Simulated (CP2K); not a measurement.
# CH4O2S3 (SMILES OC(O)(S)SS): GFN1-xTB

What is the energy change on altering one bond length of CH4O2S3 at GFN1-xTB? 

The results are computed with CP2K 2026.2.

1 further run of the same task is left out (set aside as unsound or not needed).

### 1 The system as given

CH4O2S3: 10 atoms, total charge 0, spin state singlet. As SMILES, `OC(O)(S)SS`. The shape comes from a force field and isn't a relaxed structure. This is one conformer, not always the lowest.

Bond lengths: O1–C2 1.439 Å, C2–O3 1.390 Å, C2–S4 1.736 Å, C2–S5 1.817 Å, S5–S6 2.072 Å, O1–H7 0.992 Å, O3–H8 0.935 Å, S4–H9 1.418 Å, S6–H10 1.326 Å. Some angles: O1–C2–O3 105.8°, O1–C2–S4 111.2°, O1–C2–S5 112.1°, O3–C2–S4 106.5°, O3–C2–S5 110.5°, S4–C2–S5 110.5°, C2–S5–S6 103.4°, C2–O1–H7 100.5°, C2–O3–H8 106.5°, C2–S4–H9 94.4°.

### 2 Energy and forces at GFN1-xTB

Input file gas.inp:

```
&GLOBAL
    PROJECT gas
    RUN_TYPE ENERGY_FORCE
    PRINT_LEVEL MEDIUM
&END GLOBAL

&FORCE_EVAL
    METHOD QUICKSTEP
    &DFT
        &QS
            METHOD XTB
            EPS_DEFAULT 1.0E-10
            &XTB
                GFN_TYPE TBLITE
                &TBLITE
                    METHOD GFN1
                &END TBLITE
                CHECK_ATOMIC_CHARGES F
            &END XTB
        &END QS
        &POISSON
            PERIODIC NONE
            POISSON_SOLVER ANALYTIC
        &END POISSON
        &SCF
            SCF_GUESS ATOMIC
            EPS_SCF 1.0E-07
            MAX_SCF 150
            ADDED_MOS 8
            &DIAGONALIZATION
                ALGORITHM STANDARD
            &END DIAGONALIZATION
            &MIXING
                METHOD DIRECT_P_MIXING
                ALPHA 0.4
            &END MIXING
            &SMEAR ON
                METHOD FERMI_DIRAC
                ELECTRONIC_TEMPERATURE [K] 300
            &END SMEAR
        &END SCF
        &PRINT
            &MOMENTS
                PERIODIC F
                REFERENCE COM
                MAX_MOMENT 1
            &END MOMENTS
            &MO ON
                ENERGIES T
                OCCUPATION_NUMBERS T
                NDIGITS 6
                &EACH
                    QS_SCF 0
                &END EACH
                ADD_LAST NUMERIC
            &END MO
            &HIRSHFELD OFF
            &END HIRSHFELD
        &END PRINT
    &END DFT
    &SUBSYS
        &CELL
            ABC 16.7 15.7 14.8
            PERIODIC NONE
        &END CELL
        &COORD
            O      8.441000     6.749550     8.398350
            C      8.273300     7.263850     7.064950
            O      9.389700     6.840350     6.353850
            S      6.894300     6.551850     6.287750
            S      8.152500     9.077150     7.040050
            S      9.880900     9.687950     8.006050
            H      8.936600     7.498550     8.819850
            H      9.167800     6.012050     5.980150
            H      5.975100     6.990450     7.273950
            H     10.724900     9.623750     6.985350
        &END COORD
    &END SUBSYS
    &PRINT
        &FORCES ON
        &END FORCES
    &END PRINT
&END FORCE_EVAL
```

Started as:

```
$ OMP_NUM_THREADS=1 cp2k.psmp gas.inp > gas.out
```

Standard output:

```text
CP2K| version string:                                       CP2K version 2026.2
[...]
 GLOBAL| Method name                                                        CP2K
[...]
 GLOBAL| Run type                                                   ENERGY_FORCE
[...]
                             - Atoms:                                         10
[...]
                             - Spherical basis functions:                     47
[...]
 Number of electrons:                                                         38
[...]
  *** SCF run converged in    13 steps ***
[...]
  Fermi energy:                                                -0.28972231007252
[...]
 TB_DIPOLE| Moment [Debye]         -0.35166897       0.72871701      -0.60118976
 TB_DIPOLE| Derivative [a.u.]       0.00000000       0.00000000       0.00000000
[...]
 ENERGY| Total FORCE_EVAL ( QS ) energy [hartree]            -24.750296788507914
 FORCES| Atomic forces [hartree/bohr]
 FORCES|   Atom     x               y               z               |f|
 FORCES|      1 -3.72502464E-03  3.70940223E-02 -8.52823603E-03   3.82436022E-02
 FORCES|      2  3.60962156E-02 -1.39909261E-02  3.04086352E-02   4.92277147E-02
 FORCES|      3  8.69172427E-03  3.30379058E-02 -7.43358198E-04   3.41701898E-02
 FORCES|      4 -5.27176756E-02  5.87455186E-03  1.47551332E-02   5.50579480E-02
 FORCES|      5  2.78014290E-03  3.14866235E-03  1.21595321E-03   4.37284934E-03
 FORCES|      6 -7.76856365E-03 -3.96088570E-03  2.17046389E-03   8.98610651E-03
 FORCES|      7 -2.96366081E-03 -1.68480764E-02  1.55712145E-03   1.71774734E-02
 FORCES|      8 -1.40916711E-03 -2.97461774E-02 -1.22042824E-02   3.21833083E-02
 FORCES|      9  2.11241505E-02 -1.31291321E-02 -2.57984274E-02   3.58352159E-02
 FORCES|     10 -1.08141555E-04 -1.47994467E-03 -2.83300296E-03   3.19809890E-03
 FORCES| Sum    -1.97216375E-16 -2.84060969E-17 -1.63931368E-16
 FORCES| Total atomic force                                       2.58020733E-16
[...]
```

It took 1.7 s on 1 thread of AMD EPYC, shared host; peak memory 0.19 GiB.

### 3 The distorted shape, same level

Edit gas.inp of step 2 so:

```diff
@@ -62,3 +62,3 @@
         &CELL
-            ABC 16.7 15.7 14.8
+            ABC 16.7 16 14.8
             PERIODIC NONE
@@ -66,12 +66,12 @@
         &COORD
-            O      8.441000     6.749550     8.398350
-            C      8.273300     7.263850     7.064950
-            O      9.389700     6.840350     6.353850
-            S      6.894300     6.551850     6.287750
-            S      8.152500     9.077150     7.040050
-            S      9.880900     9.687950     8.006050
-            H      8.936600     7.498550     8.819850
-            H      9.167800     6.012050     5.980150
-            H      5.975100     6.990450     7.273950
-            H     10.724900     9.623750     6.985350
+            O      8.453080     6.718214     8.398350
+            C      8.285381     7.232514     7.064950
+            O      9.401780     6.809014     6.353850
+            S      6.906380     6.520514     6.287750
+            S      8.140420     9.408486     7.035070
+            S      9.868820    10.019286     8.001070
+            H      8.948680     7.467214     8.819850
+            H      9.179880     5.980714     5.980150
+            H      5.987180     6.959114     7.273950
+            H     10.712820     9.955086     6.980370
         &END COORD
```

Started as:

```
$ OMP_NUM_THREADS=1 cp2k.psmp -i gas.inp > gas.out 2>&1
```

Standard output:

```text
CP2K| version string:                                       CP2K version 2026.2
[...]
 GLOBAL| Method name                                                        CP2K
[...]
 GLOBAL| Run type                                                   ENERGY_FORCE
[...]
                             - Atoms:                                         10
[...]
                             - Spherical basis functions:                     47
[...]
 Number of electrons:                                                         38
[...]
  *** SCF run converged in    16 steps ***
[...]
  Fermi energy:                                                -0.31380813364960
[...]
 TB_DIPOLE| Moment [Debye]         -0.30349289       0.43241458      -0.48806255
 TB_DIPOLE| Derivative [a.u.]       0.00000000       0.00000000       0.00000000
[...]
 ENERGY| Total FORCE_EVAL ( QS ) energy [hartree]            -24.721527463901300
 FORCES| Atomic forces [hartree/bohr]
 FORCES|   Atom     x               y               z               |f|
 FORCES|      1 -4.00359099E-03  5.24901877E-02 -1.38125296E-02   5.44245764E-02
 FORCES|      2  2.80292064E-02  1.41826715E-02  2.50568541E-02   4.01824653E-02
 FORCES|      3  3.94467630E-03  4.47276899E-02  4.72670744E-03   4.51494018E-02
 FORCES|      4 -4.73411685E-02  1.17580761E-02  1.83792809E-02   5.21271192E-02
 FORCES|      5  1.95075843E-02 -5.52725210E-02  8.56517622E-03   5.92364725E-02
 FORCES|      6 -1.51524963E-02 -6.97078688E-03 -2.53865390E-03   1.68711226E-02
 FORCES|      7 -4.17527117E-03 -1.88845263E-02  1.60392990E-03   1.94069785E-02
 FORCES|      8 -2.28656784E-03 -2.80699482E-02 -1.30210714E-02   3.10273860E-02
 FORCES|      9  2.10736045E-02 -1.34510286E-02 -2.58025212E-02   3.59276645E-02
 FORCES|     10  4.04023355E-04 -5.09814355E-04 -3.15717243E-03   3.22348930E-03
 FORCES| Sum    -1.05167611E-16 -1.57100895E-16 -3.03576608E-17
 FORCES| Total atomic force                                       1.91474555E-16
[...]
```

Run time: 1.7 s. Hardware: 1 thread of AMD EPYC, shared host; peak memory 0.19 GiB.

### 4 Outcome

At GFN1-xTB:

```
                                                         quantity         value
                                        first shape: total energy  -24.75030 Eh
           first shape: dipole moment (from atomic charges alone)        1.01 D
                                         first shape: HOMO energy     -11.24 eV
                                         first shape: LUMO energy      -7.01 eV
                                       first shape: HOMO–LUMO gap       4.24 eV
                            first shape: largest force on an atom    2.831 eV/Å
                                    distorted shape: total energy  -24.72153 Eh
       distorted shape: dipole moment (from atomic charges alone)        0.72 D
                                     distorted shape: HOMO energy     -11.05 eV
                                     distorted shape: LUMO energy      -7.66 eV
                                   distorted shape: HOMO–LUMO gap       3.39 eV
                        distorted shape: largest force on an atom    3.046 eV/Å
energy change with the C2–S5 bond stretched from 1.817 to 2.181 Å      0.783 eV
```

**Reading.** With the C2–S5 bond stretched from 1.817 to 2.181 Å the energy rises by 0.78 eV (18.1 kcal/mol). The first shape isn't relaxed at this level, so the change isn't measured from a minimum. The largest force (first shape) is 2.83 eV/Å: the shape isn't a stationary point for this species at this level. The dipole (first shape) comes from point charges on the atoms alone, without atomic dipoles, so it is partial. The dipole (distorted shape) comes from point charges on the atoms alone, without atomic dipoles, so it is partial.
